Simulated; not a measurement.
# Two structures, one formula

Two relaxed structures of C2HOS (charge +1), closed shell (PBE0-D4/def2-TZVP; forces vanish, vibrations not checked).

A:

| atom | x (Å) | y (Å) | z (Å) |
| --- | --- | --- | --- |
| O1 | 1.1518 | -1.0191 | -0.2305 |
| C2 | -0.7946 | 0.0659 | 0.1467 |
| C3 | 0.6850 | 0.0680 | -0.1238 |
| S4 | -2.2358 | -0.1528 | 0.4055 |
| H5 | 1.1937 | 1.0380 | -0.1978 |

B:

```
5
angstrom
O -1.9279 -0.0856 0.3514
C -0.8408 0.0790 0.1556
C 0.5525 0.1630 -0.0979
S 1.1936 -1.3019 -0.2450
H 1.0226 1.1455 -0.1641
```

Program: an electronic-structure code. Basis: def2-TZVPP. Cores are frozen in the correlated methods. B3LYP uses VWN-RPA correlation.

(1) Which structure is lower at CCSD(T), and by how much? (To be estimated.)

T1 diagnostic: at most 0.020. The restricted Hartree–Fock reference is unstable towards an unrestricted one at one or more of these structures.

Results:

(1) By the calculation: B, by 40.1 kJ/mol (electronic energy, against the other). By their contacts, A is C₂HOS ([O][CH][C][S]), total charge +1 and B is C₂HOS ([O][C][CH][S]), total charge +1.

All methods give the same order:

| method | E(B) − E(A) (kJ/mol) |
| --- | --- |
| PBE-D4 | -48.3 |
| r2SCAN-D4 | -46.4 |
| PBE0-D4 | -52.9 |
| B3LYP-D4 | -47.3 |
| wB97M-V | -48.7 |
| HF | -57.6 |
| MP2 | -34.9 |
| CCSD | -43.5 |
| CCSD(T) | -40.1 |

Labels in which every atom is bracketed show which atoms are joined, not bond orders.

For scale, one of the runs: CCSD(T)/def2-TZVPP, 149 basis functions, launched by `dft run in.yaml --threads 2 --pin off --events-out ev --progress --plain --max-ram 4352MiB`. Hardware: 2 CPU threads of an Arm Neoverse V1, shared host. Wall time 20 s; peak host memory 0.95 GiB.
